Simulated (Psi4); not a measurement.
# M06-2X/def2-SVPD run of C2H5S− (SMILES CC[S-])

What is the vertical ionisation energy of C2H5S− at M06-2X/def2-SVPD? 

The calculation is run with Psi4 1.11.

2 further runs of the same task are left out: 2 set aside as unsound or not needed.

## Step 1: The system as given

C2H5S− has 8 atoms, charge -1, and is taken as a singlet. SMILES: `CC[S-]`. The shape is that of a GFN2-xTB optimisation.

Bond lengths: C1–C2 1.525 Å, C2–S3 1.807 Å, C1–H4 1.096 Å, C1–H5 1.090 Å, C1–H6 1.090 Å, C2–H7 1.101 Å, C2–H8 1.101 Å. Some angles: C1–C2–S3 112.3°, C1–C2–H7 109.5°, C1–C2–H8 109.5°, S3–C2–H7 108.9°, S3–C2–H8 108.9°, C2–C1–H4 111.6°, C2–C1–H5 109.8°, C2–C1–H6 109.7°, H7–C2–H8 107.6°, H4–C1–H5 108.9°.

## Step 2: A single-point energy at M06-2X/def2-SVPD

job.json

```json
{
  "schema_name": "qcschema_input",
  "schema_version": 1,
  "molecule": {
    "schema_name": "qcschema_molecule",
    "schema_version": 2,
    "symbols": ["C", "C", "S", "H", "H", "H", "H", "H"],
    "geometry": [-0.85612152, 1.10392131, -0.58424663, 0.56344074, -1.17410574, 0.46349313, 3.62946469, -0.3312312, 1.70886044, -2.71215383, 0.56631313, -1.33220023, 0.24256525, 1.97512285, -2.09236146, -1.11813205, 2.50439734, 0.90262768, 0.81156178, -2.58839567, -1.04195719, -0.56062505, -2.05604092, 1.97578425],
    "molecular_charge": -1,
    "molecular_multiplicity": 1,
    "fix_symmetry": "c1",
    "fix_com": true,
    "fix_orientation": true
  },
  "driver": "energy",
  "model": {
    "method": "m06-2x",
    "basis": "def2-SVPD"
  },
  "keywords": {
    "puream": true,
    "e_convergence": 1e-09,
    "d_convergence": 1e-08,
    "scf_type": "pk",
    "dft_radial_points": 99,
    "dft_spherical_points": 590
  }
}
```

Launch:

```
psi4 --qcschema job.json -n 1 --memory 1600MB
```

stdout (excerpt; [...] marks lines left out):

```text
[...]
  Running in c1 symmetry.
[...]
  Nuclear repulsion =   98.189543641010886
[...]
  Multiplicity = 1
[...]
  Nalpha       = 17
  Nbeta        = 17
[...]
    Number of basis functions: 107
[...]
   @RKS iter   1:  -476.94522989471545   -2.74430e-01   5.98125e-03 ADIIS/DIIS
[...]
   @RKS iter  12:  -477.20320708115929   -3.35376e-12   2.41823e-09 DIIS
[...]
    Orbital Energies [Eh]
    ---------------------
    Doubly Occupied:
       1A    -89.619502     2A    -10.379945     3A    -10.377942
       4A     -7.979161     5A     -5.903515     6A     -5.898128
       7A     -5.898022     8A     -0.682038     9A     -0.550784
      10A     -0.440098    11A     -0.342358    12A     -0.313047
      13A     -0.259496    14A     -0.240401    15A     -0.163044
      16A     -0.035782    17A     -0.034370
[...]
  @RKS Final Energy:  -477.20320708115929
   => Energetics <=
    Nuclear Repulsion Energy =             98.1895436410108857
    One-Electron Energy =                -857.6444351352225794
    Two-Electron Energy =                 300.6187029801748167
    DFT Exchange-Correlation Energy =     -18.3670185671224679
    Empirical Dispersion Energy =           0.0000000000000000
    VV10 Nonlocal Energy =                  0.0000000000000000
    Total Energy =                       -477.2032070811592916
[...]
 Multipole Moments:
 ------------------------------------------------------------------------------------
     Multipole            Electronic (a.u.)      Nuclear  (a.u.)        Total (a.u.)
 ------------------------------------------------------------------------------------
 L = 1.  Multiply by 2.5417464519 to convert [e a0] to [Debye]
 Dipole X            :        -56.3861586           52.9785665           -3.4075921
 Dipole Y            :          5.5070582           -5.3194090            0.1876491
 Dipole Z            :        -26.6117641           25.0291391           -1.5826250
 Magnitude           :                                                    3.7618610
[...]
```

The result, in JSON:

```text
{
 "driver": "energy",
 "model": {
  "method": "m06-2x",
  "basis": "def2-SVPD"
 },
 "success": true,
 "return_result": -477.2032070811593,
 "properties": {
  "calcinfo_nbasis": 107,
  "calcinfo_nmo": 107,
  "calcinfo_nalpha": 17,
  "calcinfo_nbeta": 17,
  "calcinfo_natom": 8,
  "nuclear_repulsion_energy": 98.18954364101089,
  "return_energy": -477.2032070811593,
  "scf_one_electron_energy": -857.6444351352226,
  "scf_two_electron_energy": 300.6187029801748,
  "scf_xc_energy": -18.367018567122468,
  "scf_dipole_moment": [-3.4075921355233945, 0.18764914650232356, -1.582625005948458],
  "scf_total_energy": -477.2032070811593,
  "scf_iterations": 12
 }
}
```

Run time: 83 s. Hardware: 1 thread of Intel Xeon Platinum 8259CL at 2.50GHz (Skylake/Cascade Lake), shared host; peak memory 0.63 GiB.

## Step 3: Doublet neutral C2H5S

job.dat

```
memory 1.6 GB

molecule molecule1 {
  0 2
  C     -0.453040     0.584170    -0.309170
  C      0.298160    -0.621310     0.245270
  S      1.920630    -0.175280     0.904290
  H     -1.435210     0.299680    -0.704970
  H      0.128360     1.045190    -1.107230
  H     -0.591690     1.325270     0.477650
  H      0.429460    -1.369720    -0.551380
  H     -0.296670    -1.088010     1.045540
  symmetry c1
  no_reorient
  no_com
}

set reference uks
set puream true
set e_convergence 1e-09
set d_convergence 1e-08
set scf_type pk
set dft_radial_points 99
set dft_spherical_points 590
set maxiter 200

result, w = energy('m06-2x/def2-SVPD', return_wfn=True)
oeprop(w, 'WIBERG_LOWDIN_INDICES', 'DIPOLE', 'LOWDIN_CHARGES', title='M06-2X')
```

Launch:

```
psi4 -n 1 job.dat job.out
```

job.out (excerpt; [...] marks lines left out):

```text
[...]
  Running in c1 symmetry.
[...]
  Nuclear repulsion =   98.189543654647096
[...]
  Multiplicity = 2
[...]
  Nalpha       = 17
  Nbeta        = 16
[...]
    Number of basis functions: 107
[...]
   @UKS iter   1:  -476.97808211731262   -3.07282e-01   4.97084e-03 DIIS/ADIIS
[...]
   @UKS iter  13:  -477.13154281538783   -9.37916e-12   9.19263e-09 DIIS
[...]
   @S^2 Observed:                7.533763328E-01
[...]
    Orbital Energies [Eh]
    ---------------------
    Alpha Occupied:
       1A    -89.922053     2A    -10.593585     3A    -10.553071
       4A     -8.279499     5A     -6.212348     6A     -6.200650
       7A     -6.194880     8A     -0.898625     9A     -0.781662
      10A     -0.675827    11A     -0.543626    12A     -0.504768
      13A     -0.455698    14A     -0.434549    15A     -0.406091
      16A     -0.340332    17A     -0.305170
    Alpha Virtual:
      18A      0.033612    19A      0.049650    20A      0.061904
      21A      0.066219    22A      0.086342    23A      0.106024
      24A      0.124948    25A      0.136667    26A      0.140775
[...]
  @UKS Final Energy:  -477.13154281538783
   => Energetics <=
    Nuclear Repulsion Energy =             98.1895436546470961
    One-Electron Energy =                -849.7056754642696887
    Two-Electron Energy =                 292.6215417350779262
    DFT Exchange-Correlation Energy =     -18.2369527408431615
    Empirical Dispersion Energy =           0.0000000000000000
    VV10 Nonlocal Energy =                  0.0000000000000000
    Total Energy =                       -477.1315428153878315
[...]
 Multipole Moments:
 ------------------------------------------------------------------------------------
     Multipole            Electronic (a.u.)      Nuclear  (a.u.)        Total (a.u.)
 ------------------------------------------------------------------------------------
 L = 1.  Multiply by 2.5417464519 to convert [e a0] to [Debye]
 Dipole X            :        -53.6227751           52.9785664           -0.6442087
 Dipole Y            :          5.1790229           -5.3194090           -0.1403861
 Dipole Z            :        -25.2972924           25.0291391           -0.2681533
 Magnitude           :                                                    0.7117719
[...]
```

Run time: 2 min. Hardware: 1 thread of Intel Xeon Platinum 8259CL at 2.50GHz (Skylake/Cascade Lake), shared host; peak memory 0.63 GiB.

## Step 4: Outcome

At M06-2X/def2-SVPD:

| quantity | value |
| --- | --- |
| singlet C2H5S−: total energy | -477.20321 Eh |
| singlet C2H5S−: HOMO energy | -0.94 eV |
| singlet C2H5S−: LUMO energy | 5.03 eV |
| singlet C2H5S−: HOMO–LUMO gap (to an unbound level, set by the basis) | 5.96 eV |
| doublet neutral C2H5S: total energy | -477.13154 Eh |
| doublet neutral C2H5S: dipole moment | 1.81 D |
| doublet neutral C2H5S: HOMO energy (highest over α and β) | -7.78 eV |
| doublet neutral C2H5S: LUMO energy (lowest over α and β) | -2.99 eV |
| doublet neutral C2H5S: ⟨S²⟩ | 0.753 |
| vertical detachment energy (to the doublet neutral) | 1.950 eV |

In words: The vertical ionisation energy comes to 1.95 eV (188 kJ/mol). −ε(HOMO) before ionisation, 0.94 eV, is 1.01 eV below this ionisation energy.
